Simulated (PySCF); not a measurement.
CH3Cl, triplet, at the geometry of the source list (a higher spin typed on purpose: for a closed-shell molecule this is an excited state); B3LYP/aug-cc-pVDZ, IEF-PCM(2-propanol) (PySCF).

PySCF was given this input:
```python
from pyscf import gto, scf, dft, solvent

mol = gto.M(
    atom='''
C    -0.15100000   -0.00800000   -0.00210000
Cl    1.62360000    0.08520000    0.01960000
H    -0.44780000   -0.65430000   -0.82220000
H    -0.48220000   -0.41780000    0.94760000
H    -0.54270000    0.99490000   -0.14280000
''',
    basis='aug-cc-pvdz',
    spin=2,
    verbose=3,
)

mf = dft.UKS(mol)
mf.xc = 'b3lyp'
mf = mf.PCM()
mf.with_solvent.method = 'IEF-PCM'
mf.with_solvent.eps = 19.264
mf.with_solvent.r_probe = 0.5
mf.kernel()
```

**Question.** Predict the main parts of the log of this PySCF run.

**Answer.** 
```
WARN: PCM is an experimental feature. It is still in testing.
Features and APIs may be changed in the future.

converged SCF energy = -499.892394802029  <S^2> = 2.0032605  2S+1 = 3.0021729
```
